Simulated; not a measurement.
## Two structures, one formula

Two relaxed structures of CH2OS2, singlet (PBE0-D4/def2-TZVP; forces vanish, vibrations not checked).

A:

```
6
angstrom
C -0.4308 0.0553 -0.1770
O 0.1408 -0.4399 0.8993
S 1.3418 -1.6031 0.5709
S -0.0787 -0.3529 -1.6968
H 1.5328 -1.7226 1.8994
H -1.1828 0.7877 0.1162
```

B:

| atom | x (Å) | y (Å) | z (Å) |
| --- | --- | --- | --- |
| C1 | -0.0809 | 0.2865 | -0.1965 |
| O2 | 0.2873 | -0.3797 | 0.9622 |
| S3 | 1.0514 | -2.0103 | 1.1691 |
| S4 | 0.1290 | -0.3259 | -1.6380 |
| H5 | -0.5130 | 1.2493 | 0.0739 |
| H6 | 0.1153 | 0.0788 | 1.7958 |

Computed with an electronic-structure code (basis: def2-TZVPP); correlated methods freeze the cores. B3LYP uses VWN-RPA correlation.

Problem. Which structure is lower at CCSD(T), and by how much? (To be estimated.)

Solution. Computed: A, by 49.14 kcal/mol (electronic energy, against the other). By their contacts, A is CH₂OS₂ ([S][CH][O][SH]) and B is CH₂OS₂ ([S][CH][OH][S]).

All methods give the same order:

```csv
method,E(B) − E(A) (kcal/mol)
PBE-D4,51.39
r2SCAN-D4,52.88
PBE0-D4,51.54
B3LYP-D4,49.03
wB97M-V,48.72
HF,44.66
MP2,51.52
CCSD,47.92
CCSD(T),49.14
```

T1 diagnostic: at most 0.020. The restricted Hartree–Fock reference is unstable towards an unrestricted one at one or more of these structures.

Labels in which every atom is bracketed show which atoms are joined, not bond orders.

For scale, one of the runs: CCSD(T)/def2-TZVPP, 174 basis functions, launched by `dft run in.yaml --threads 2 --pin off --events-out ev --progress --plain --max-ram 4352MiB`. The run took 33 s on 2 CPU threads of an Intel Xeon Platinum 8259CL (shared host), with 1.5 GiB of host memory at its peak.
